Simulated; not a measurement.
Input:
A basis named .json is the Basis Set Exchange file of that set.

Input:
```yaml
crystal:
  periodic: [false, false, false]
  atoms:
    - {symbol: S, position_ang: [-0.00044994, -0.00182759, 0.34310573]}
    - {symbol: O, position_ang: [0.01517627, 1.33594181, -0.33598011]}
    - {symbol: O, position_ang: [-0.01427640, -1.33228663, -0.35023134]}
basis:
  gaussian:
    orbitals: aug-cc-pV_D+d_Z.json
magnetization: {spin_polarized: true, initial_magnetization: 2}
correlation: {method: ccsd_t, electrons: outside_noble_gas}
output: {forces: true}
```

Problem. Which total energy does the run end on?

Solution. -547.70528 Eh (CCSD(T)/aug-cc-pV(D+d)Z). The basis has 78 functions.

This is an excited triplet: at this geometry the singlet lies 2.83 eV lower at wB97M-V/def2-TZVPD.
